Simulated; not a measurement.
We consider chalcopyrite CdSnP2, described by BLYP (plane waves, PAW).

Settings: plane-wave cutoff 520 eV, 8×8×8 k mesh, Fermi–Dirac smearing 0.01 eV, scalar-relativistic PAW data made under PBE.

Energies at three volumes about the minimum:

| V (Å³/atom) | E − E_lowest (meV/atom) |
|---|---|
| 27.291 | 1.66 |
| 27.848 | 0.00 |
| 28.405 | 1.62 |

### Question
Fit a parabola by hand: where is the minimum, and what is the bulk modulus?

### Answer
Slopes: (0.00 − 1.66)/(27.848 − 27.291) = -2.980 and (1.62 − 0.00)/(28.405 − 27.848) = 2.908 meV/Å³. Curvature E″ = 2 × (2.908 − (-2.980))/(28.405 − 27.291) = 10.571 meV/Å⁶. From the middle of the first interval, the slope vanishes at V0 = 27.5695 − (-2.980)/10.571 = 27.851 Å³/atom. B = V0 E″ = 27.851 × 10.571 meV/Å³ × 0.1602 GPa per meV/Å³ = 47.2 GPa. The full Birch–Murnaghan fit to all volumes gives V0 = 27.842 Å³/atom and B0 = 47.0 GPa.

Shape and atoms are relaxed at each volume.

Note: the gap of the solid is closed in this run; the relaxation could not lower the start's symmetry, so the cell can be a saddle point above a distorted one; this level leaves the solid without a gap, although one is measured; the bulk modulus comes from volumes at which shape and atoms were relaxed.

The program is a first-principles code.
